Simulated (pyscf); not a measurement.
# Elimination: `[F][C]([F])([SiH3])[O][SiH3]` → `[SiH3][SiH3]` + `[O]=[C]([F])[F]`

Gas phase, singlet surface, charge 0. Bonds broken: Si1–C2, O5–Si6. Bonds formed: Si1–Si6. Optimised with ωB97X-D3(BJ)/def2-SVP in PySCF.

Transition state (Å):

```xyz
12

Si     0.0861     0.6719    -0.5535
C     -1.7605    -0.8222    -0.0377
F     -0.9986    -1.8606    -0.4076
F     -2.4052    -0.3730    -1.1226
O     -2.3675    -0.8759     1.0440
Si    -1.1072     0.5805     1.6513
H      1.4099     0.3965     0.0630
H      0.0231     0.0048    -1.8787
H     -0.1940     2.1208    -0.7292
H     -2.3083     1.4341     1.8097
H      0.0041     1.6195     1.6676
H     -0.6161    -0.3857     2.6622
```

One imaginary mode, 560i cm⁻¹; descent along it reached the two sides named.

```tsv
bond	change	reactant side (Å)	saddle	product side
Si1–C2	breaks	1.930	2.431	3.8
O5–Si6	breaks	1.688	2.019	3.2
Si1–Si6	forms	3.8	2.509	2.337
```

Electronic energies relative to the reactant's lowest minimum found (kcal/mol):

| level | barrier | reaction energy |
|---|---|---|
| ωB97X-D3(BJ)/def2-TZVP | 72.0 | +26.0 |
| PBE/def2-TZVP | 60.7 | +19.5 |
| r²SCAN/def2-TZVP | 66.2 | +25.6 |
| B3LYP-D3(BJ)/def2-TZVP | 72.9 | +26.2 |
| PBE0-D3(BJ)/def2-TZVP | 66.8 | +24.5 |
| M06-2X/def2-TZVP | 76.3 | +32.6 |
| ωB97M-D3(BJ)/def2-TZVP | 73.7 | +27.8 |
| HF/def2-TZVP | 95.5 | +25.4 |

With ωB97M-D3(BJ)/def2-TZVP energies and thermal terms (ideal gas, 1 atm, RRHO with modes under 100 cm⁻¹ raised to 100, one conformer, R ln 2 for chiral ones without a mode under 150 cm⁻¹), in kcal/mol:

```
T (K)   ΔH‡   ΔG‡     ΔH     ΔG
-----  ----  ----  -----  -----
298    72.4  73.5  +26.0  +14.9
600    72.1  74.7  +25.3   +3.9
900    71.6  76.1  +24.2   -6.6
1200   71.0  77.7  +23.0  -16.6
```

At the saddle there is also a short C–Si contact that neither side keeps. F–C(F)(SiH₃)–O–SiH₃ lies 79.3 kcal/mol over its isomer F–CH₂–SiH₂–O–SiH₂–F (electronic energy, ωB97M-D3(BJ)). One saddle was located; it need not be the lowest between these sides.
